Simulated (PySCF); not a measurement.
# H2O: NMR shifts at several levels of theory

How much do the NMR shifts of H2O (`O`) depend on the level of theory, and what does each level cost?

Programs: PySCF 2.14.0, with density-fitted response routines of our own. Each step states its level of theory. These are calculated values for one molecule in the gas phase, unless marked as measured. Atoms are numbered from 0 throughout.

### 1 The starting structure

3 atoms, charge 0, multiplicity 1; geometry from: GFN2-xTB.

Bonds of the start (Å): O0–H1 0.96, O0–H2 0.96.

### 2 NMR shieldings: mPW1PW91/def2-SVP

What the job is given:

```
{"job": {"kind": "nmr", "xc": "mPW1PW91", "basis": "def2-SVP", "pop": false}, "charge": 0, "multiplicity": 1}
O      0.004291     0.378521    -0.002555
H     -0.768585    -0.189524    -0.011120
H      0.775774    -0.191535     0.001121
```

With the program's defaults for keys left out, this is: GIAO mPW1PW91/def2-SVP NMR shielding, non-relativistic, gas phase.

The run is started by

```console
$ OMP_NUM_THREADS=1 python probes_run.py task.json out
```

One launch serves the whole session: the jobs run in the order shown.

What it wrote:

```text
coarse grid: 2328 points
cycle   1  E = -76.2428922417  dE = -2.483e-04  |g| = 6.605e-01  |ddm| = 1.385e+00
cycle   2  E = -76.1942514431  dE =  4.864e-02  |g| = 8.396e-01  |ddm| = 9.475e-01
cycle   3  E = -76.3231326508  dE = -1.289e-01  |g| = 2.273e-02  |ddm| = 5.559e-01
cycle   4  E = -76.3232241275  dE = -9.148e-05  |g| = 2.785e-03  |ddm| = 1.225e-02
cycle   5  E = -76.3232254345  dE = -1.307e-06  |g| = 3.593e-04  |ddm| = 1.701e-03
final grid: 21952 points
cycle   6  E = -76.3384759956  dE = -8.069e-06  |g| = 1.385e-03  |ddm| = 7.330e-03
cycle   7  E = -76.3384758440  dE =  1.515e-07  |g| = 1.676e-03  |ddm| = 1.944e-03
cycle   8  E = -76.3384763406  dE = -4.966e-07  |g| = 5.437e-05  |ddm| = 1.042e-03
cycle   9  E = -76.3384763412  dE = -6.352e-10  |g| = 3.412e-06  |ddm| = 4.531e-05
converged SCF energy = -76.3384763412

GIAO shielding tensors (ppm)
atom      isotropic    diamagn.    paramagn.     s11        s22        s33       span
  0 O      343.527     379.444     -35.917    320.454    343.817    366.311     45.857
  1 H       31.452      31.266       0.186     24.366     25.991     43.999     19.633
  2 H       31.451      31.261       0.190     24.365     25.991     43.997     19.632
```

It took 0.2 s on 1 thread, shared host.

Shifts follow as δ = σ(reference) − σ, with reference shieldings (ppm) from runs at the same level and on the same kind of geometry: ¹H TMS 31.85, ¹⁷O H2O 343.5. The references are single molecules in the gas phase, so shifts against H2O, NH3, PH3, H3PO4 or CFCl3 are not on the usual liquid scales and can be off by tens of ppm. This molecule is itself the reference for ¹⁷O, where its shift is zero by definition. Atoms listed in one row are averaged.

```
 atoms            environment  σ (ppm)  δ (ppm)
H1, H2  hydrogen on an oxygen    31.45     0.40
    O0   oxygen bonded to 2 H    343.5      0.0
```

### 3 NMR shieldings: WP04/def2-SVP

What the job is given:

```
{"job": {"kind": "nmr", "xc": "WP04", "basis": "def2-SVP", "pop": false}, "charge": 0, "multiplicity": 1}
O      0.004291     0.378521    -0.002555
H     -0.768585    -0.189524    -0.011120
H      0.775774    -0.191535     0.001121
```

With the program's defaults for keys left out, this is: GIAO WP04/def2-SVP NMR shielding, non-relativistic, gas phase.

What it wrote:

```text
coarse grid: 2328 points
cycle   1  E = -77.7203257589  dE =  6.395e-02  |g| = 9.086e-01  |ddm| = 1.474e+00
cycle   2  E = -77.5475244833  dE =  1.728e-01  |g| = 1.306e+00  |ddm| = 1.430e+00
cycle   3  E = -77.8719030138  dE = -3.244e-01  |g| = 2.828e-02  |ddm| = 9.169e-01
cycle   4  E = -77.8720672277  dE = -1.642e-04  |g| = 5.031e-03  |ddm| = 1.789e-02
cycle   5  E = -77.8720711622  dE = -3.934e-06  |g| = 7.104e-04  |ddm| = 2.625e-03
final grid: 21952 points
cycle   6  E = -77.8925838916  dE = -1.462e-05  |g| = 5.942e-04  |ddm| = 9.805e-03
cycle   7  E = -77.8925839612  dE = -6.967e-08  |g| = 2.050e-04  |ddm| = 6.026e-04
cycle   8  E = -77.8925839612  dE =  5.176e-11  |g| = 2.078e-04  |ddm| = 2.460e-04
cycle   9  E = -77.8925839689  dE = -7.735e-09  |g| = 6.809e-06  |ddm| = 1.300e-04
cycle  10  E = -77.8925839689  dE = -8.200e-12  |g| = 9.815e-07  |ddm| = 5.047e-06
converged SCF energy = -77.8925839689

GIAO shielding tensors (ppm)
atom      isotropic    diamagn.    paramagn.     s11        s22        s33       span
  0 O      330.294     381.654     -51.360    304.971    325.614    360.296     55.325
  1 H       31.389      31.242       0.147     24.499     26.382     43.286     18.788
  2 H       31.388      31.237       0.151     24.498     26.382     43.284     18.787
```

Wall time 0.2 s (1 thread, shared host).

This run: δ O0 0.0, H1 0.65 ppm (means over like atoms).

### 4 NMR shieldings: B97-2/def2-SVP

What the job is given:

```
{"job": {"kind": "nmr", "xc": "B97-2", "basis": "def2-SVP", "pop": false}, "charge": 0, "multiplicity": 1}
O      0.004291     0.378521    -0.002555
H     -0.768585    -0.189524    -0.011120
H      0.775774    -0.191535     0.001121
```

Method: GIAO B97-2/def2-SVP NMR shielding, non-relativistic, gas phase.

What it wrote:

```text
coarse grid: 2328 points
cycle   1  E = -76.2335976477  dE =  5.917e-03  |g| = 6.707e-01  |ddm| = 1.394e+00
cycle   2  E = -76.1768380132  dE =  5.676e-02  |g| = 8.697e-01  |ddm| = 9.835e-01
cycle   3  E = -76.3168983800  dE = -1.401e-01  |g| = 2.199e-02  |ddm| = 5.844e-01
cycle   4  E = -76.3169845208  dE = -8.614e-05  |g| = 3.063e-03  |ddm| = 1.184e-02
cycle   5  E = -76.3169860475  dE = -1.527e-06  |g| = 3.675e-04  |ddm| = 1.747e-03
final grid: 21952 points
cycle   6  E = -76.3335601585  dE = -9.187e-06  |g| = 1.840e-03  |ddm| = 9.198e-03
cycle   7  E = -76.3335597890  dE =  3.696e-07  |g| = 2.361e-03  |ddm| = 2.750e-03
cycle   8  E = -76.3335607821  dE = -9.932e-07  |g| = 3.167e-05  |ddm| = 1.449e-03
cycle   9  E = -76.3335607824  dE = -2.878e-10  |g| = 5.101e-06  |ddm| = 4.514e-05
converged SCF energy = -76.3335607824

GIAO shielding tensors (ppm)
atom      isotropic    diamagn.    paramagn.     s11        s22        s33       span
  0 O      341.560     379.347     -37.787    318.016    341.502    365.163     47.147
  1 H       31.540      31.352       0.187     24.486     26.154     43.978     19.493
  2 H       31.538      31.348       0.191     24.485     26.154     43.976     19.492
```

Run time: 0.2 s. Hardware: 1 thread, shared host.

In short: δ O0 0.0, H1 0.38 ppm (means over like atoms).

### 5 Nuclear shieldings: BHandHLYP/def2-SVP

What the job is given:

```
{"job": {"kind": "nmr", "xc": "BHandHLYP", "basis": "def2-SVP", "pop": false}, "charge": 0, "multiplicity": 1}
O      0.004291     0.378521    -0.002555
H     -0.768585    -0.189524    -0.011120
H      0.775774    -0.191535     0.001121
```

Level: GIAO BHandHLYP/def2-SVP NMR shielding, non-relativistic, gas phase.

What it wrote:

```text
coarse grid: 2328 points
cycle   1  E = -76.2439412613  dE = -5.080e-02  |g| = 5.845e-01  |ddm| = 1.361e+00
cycle   2  E = -76.2488847787  dE = -4.944e-03  |g| = 5.735e-01  |ddm| = 7.036e-01
cycle   3  E = -76.3070801138  dE = -5.820e-02  |g| = 2.051e-02  |ddm| = 3.580e-01
cycle   4  E = -76.3071599720  dE = -7.986e-05  |g| = 3.017e-03  |ddm| = 1.052e-02
cycle   5  E = -76.3071625474  dE = -2.575e-06  |g| = 3.444e-04  |ddm| = 2.796e-03
final grid: 21952 points
cycle   6  E = -76.3174437267  dE = -3.865e-06  |g| = 9.300e-04  |ddm| = 4.693e-03
cycle   7  E = -76.3174438158  dE = -8.910e-08  |g| = 7.699e-04  |ddm| = 1.074e-03
cycle   8  E = -76.3174439215  dE = -1.056e-07  |g| = 1.039e-04  |ddm| = 5.169e-04
cycle   9  E = -76.3174439241  dE = -2.655e-09  |g| = 4.586e-06  |ddm| = 9.418e-05
cycle  10  E = -76.3174439241  dE = -7.432e-12  |g| = 7.941e-07  |ddm| = 5.355e-06
converged SCF energy = -76.3174439241

GIAO shielding tensors (ppm)
atom      isotropic    diamagn.    paramagn.     s11        s22        s33       span
  0 O      346.295     379.524     -33.229    324.223    345.741    368.920     44.697
  1 H       31.198      31.136       0.062     24.010     25.526     44.059     20.049
  2 H       31.197      31.132       0.066     24.009     25.526     44.057     20.048
```

Run time: 0.2 s. Hardware: 1 thread, shared host.

This run: δ O0 0.0, H1 0.80 ppm (means over like atoms).

### 6 NMR shieldings: CAM-B3LYP/def2-SVP

What the job is given:

```
{"job": {"kind": "nmr", "xc": "CAM-B3LYP", "basis": "def2-SVP", "pop": false}, "charge": 0, "multiplicity": 1}
O      0.004291     0.378521    -0.002555
H     -0.768585    -0.189524    -0.011120
H      0.775774    -0.191535     0.001121
```

Level: GIAO CAM-B3LYP/def2-SVP NMR shielding, non-relativistic, gas phase.

What it wrote:

```text
coarse grid: 2328 points
cycle   1  E = -76.2384519885  dE = -3.496e-02  |g| = 6.386e-01  |ddm| = 1.370e+00
cycle   2  E = -76.2282269275  dE =  1.023e-02  |g| = 6.968e-01  |ddm| = 8.024e-01
cycle   3  E = -76.3131268416  dE = -8.490e-02  |g| = 2.310e-02  |ddm| = 4.249e-01
cycle   4  E = -76.3132160196  dE = -8.918e-05  |g| = 3.150e-03  |ddm| = 1.090e-02
cycle   5  E = -76.3132183687  dE = -2.349e-06  |g| = 4.420e-04  |ddm| = 2.654e-03
final grid: 21952 points
cycle   6  E = -76.3295275647  dE = -6.961e-06  |g| = 1.071e-03  |ddm| = 6.036e-03
cycle   7  E = -76.3295276260  dE = -6.125e-08  |g| = 1.004e-03  |ddm| = 1.215e-03
cycle   8  E = -76.3295278023  dE = -1.763e-07  |g| = 1.109e-04  |ddm| = 6.591e-04
cycle   9  E = -76.3295278050  dE = -2.714e-09  |g| = 7.078e-06  |ddm| = 9.298e-05
cycle  10  E = -76.3295278050  dE = -1.468e-11  |g| = 1.303e-06  |ddm| = 9.217e-06
converged SCF energy = -76.3295278050

GIAO shielding tensors (ppm)
atom      isotropic    diamagn.    paramagn.     s11        s22        s33       span
  0 O      348.389     379.051     -30.662    326.372    349.892    368.902     42.529
  1 H       31.312      31.183       0.129     24.196     25.769     43.971     19.775
  2 H       31.311      31.178       0.132     24.195     25.768     43.968     19.774
```

It took 0.3 s on 1 thread, shared host.

In short: δ O0 0.0, H1 0.52 ppm (means over like atoms).

### 7 NMR shieldings: wB97X-D/def2-SVP

What the job is given:

```
{"job": {"kind": "nmr", "xc": "wB97X-D", "basis": "def2-SVP", "pop": false}, "charge": 0, "multiplicity": 1}
O      0.004291     0.378521    -0.002555
H     -0.768585    -0.189524    -0.011120
H      0.775774    -0.191535     0.001121
```

With the program's defaults for keys left out, this is: GIAO wB97X-D/def2-SVP NMR shielding, non-relativistic, gas phase.

What it wrote:

```text
coarse grid: 2328 points
cycle   1  E = -76.2501064322  dE = -5.737e-02  |g| = 6.247e-01  |ddm| = 1.368e+00
cycle   2  E = -76.2555156282  dE = -5.409e-03  |g| = 6.183e-01  |ddm| = 7.309e-01
cycle   3  E = -76.3218640953  dE = -6.635e-02  |g| = 2.241e-02  |ddm| = 3.680e-01
cycle   4  E = -76.3219504217  dE = -8.633e-05  |g| = 3.357e-03  |ddm| = 1.065e-02
cycle   5  E = -76.3219536065  dE = -3.185e-06  |g| = 3.448e-04  |ddm| = 3.292e-03
final grid: 21952 points
cycle   6  E = -76.3366477546  dE = -1.187e-05  |g| = 3.836e-03  |ddm| = 9.152e-03
cycle   7  E = -76.3366478979  dE = -1.433e-07  |g| = 3.736e-03  |ddm| = 4.317e-03
cycle   8  E = -76.3366503318  dE = -2.434e-06  |g| = 1.325e-04  |ddm| = 2.245e-03
cycle   9  E = -76.3366503382  dE = -6.437e-09  |g| = 2.128e-05  |ddm| = 2.144e-04
cycle  10  E = -76.3366503384  dE = -1.831e-10  |g| = 4.411e-06  |ddm| = 3.835e-05
converged SCF energy = -76.3366503384

GIAO shielding tensors (ppm)
atom      isotropic    diamagn.    paramagn.     s11        s22        s33       span
  0 O      343.056     379.995     -36.939    319.581    342.172    367.415     47.834
  1 H       31.441      31.271       0.170     24.363     25.979     43.980     19.617
  2 H       31.440      31.266       0.174     24.362     25.979     43.978     19.616
```

It took 0.2 s on 1 thread, shared host.

This run: δ O0 0.0, H1 0.49 ppm (means over like atoms).

[end of part 1 of 2]
